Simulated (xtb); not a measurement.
C3H6Cl (SMILES [CH2-]CCCl), charge -1, singlet, at the geometry of the source list; GFN-FF (xtb 6.7.1).

xtb was given this input:
```
$ xtb mol.xyz --gfnff --chrg -1 --json

# file mol.xyz
10

C      0.04979000    -0.68414400     0.00000000
C      1.52274800    -0.28696800     0.00000000
C     -0.84283900     0.54112100     0.00000000
H     -0.17910800    -1.29391700     0.87920100
H     -0.17910800    -1.29391700    -0.87920100
Cl    -2.57564900     0.09794300     0.00000000
H      1.77204300     0.30590400    -0.88473000
H      1.77204300     0.30590400     0.88473000
H     -0.66995800     1.15403600     0.88646000
H     -0.66995800     1.15403600    -0.88646000
```

Question: Write the output that xtb gives for this input, abridged.

Answer: 
```
   ID    Z sym.   atoms
    1    6 C      1-3
    2    1 H      4, 5, 7-10
    3   17 Cl     6

           -------------------------------------------------
          |                Calculation Setup                |
           -------------------------------------------------

          ==================== Thresholds ====================
          CN  :   150.00000
          rep :   500.00000
          disp:  2500.00000
          HB1 :   250.00000
          HB2 :   450.00000

          Pauling EN used:
          Z : 1  EN :  2.20
          Z : 6  EN :  2.55
          Z :17  EN :  3.16
          electric field strengths (au): 0.000

           -------------------------------------------------
          |           Force Field Initialization            |
           -------------------------------------------------

          distances ...
          ----------------------------------------
          generating topology and atomic info file ...
          pair mat ...
          computing topology distances matrix with Floyd-Warshall algo ...
          making topology EEQ charges ...
          #fragments for EEQ constrain: 1
          ----------------------------------------
          generating topology and atomic info file ...
          pair mat ...
          computing topology distances matrix with Floyd-Warshall algo ...
          making topology EEQ charges ...
          #fragments for EEQ constrain: 1
          rings ...
          # BATM   42
          # H in HB   0
          doing iterative Hueckel for 1 subsystem(s) ...

  atom   neighbors  erfCN metchar sp-hybrid imet pi  qest     coordinates
    1  C       4    3.50   0.00         3    0    0  -0.028    0.094089   -1.292845    0.000000
    2  C       3    2.78   0.00         3    0    0  -0.087    2.877577   -0.542291    0.000000
    3  C       4    3.49   0.00         3    0    0   0.036   -1.592735    1.022570    0.000000
    4  H       1    0.97   0.00         0    0    0  -0.071   -0.338465   -2.445149    1.661449
    5  H       1    0.97   0.00         0    0    0  -0.071   -0.338465   -2.445149   -1.661449
    6  Cl      1    1.00   0.00         0    0    0  -0.495   -4.867271    0.185085    0.000000
    7  H       1    0.97   0.00         0    0    0  -0.073    3.348676    0.578075   -1.671897
    8  H       1    0.97   0.00         0    0    0  -0.073    3.348676    0.578075    1.671897
    9  H       1    0.97   0.00         0    0    0  -0.070   -1.266037    2.180812    1.675167
[...]
           -------------------------------------------------
          |                   G F N - F F                   |
          |          A general generic force-field          |
          |                  Version 1.0.3                  |
           -------------------------------------------------
          Number of HB bonds (bound hydrogen)     0
          Number of HB bonds (unbound hydrogen)   0
          Number of XB bonds                      0

         :::::::::::::::::::::::::::::::::::::::::::::::::::::
         ::                     SUMMARY                     ::
         :::::::::::::::::::::::::::::::::::::::::::::::::::::
         :: total energy              -2.373853374184 Eh    ::
         :: gradient norm              0.032182995958 Eh/a0 ::
         ::.................................................::
         :: bond energy               -1.328713575010 Eh    ::
         :: angle energy               0.000743821474 Eh    ::
         :: torsion energy             0.000006023204 Eh    ::
         :: repulsion energy           0.070300417081 Eh    ::
         :: electrostat energy        -1.111638896788 Eh    ::
         :: dispersion energy         -0.004914595905 Eh    ::
         :: HB energy                  0.000000000000 Eh    ::
         :: XB energy                  0.000000000000 Eh    ::
         :: bonded atm energy          0.000363431761 Eh    ::
         :: external energy            0.000000000000 Eh    ::
         :: add. restraining           0.000000000000 Eh    ::
         :: total charge              -1.000000000000 e     ::
         :::::::::::::::::::::::::::::::::::::::::::::::::::::

           -------------------------------------------------
          |                Property Printout                |
           -------------------------------------------------

molecular dipole:
                 x           y           z       tot (Debye)
 q only:        1.590      -0.014      -0.000       4.041

           -------------------------------------------------
          | TOTAL ENERGY               -2.373853374184 Eh   |
          | GRADIENT NORM               0.032182995958 Eh/α |
           -------------------------------------------------
########################################################################
[WARNING] Runtime exception occurred
-1- gfnff_setup: Could not read topology file.
########################################################################

normal termination of xtb
```
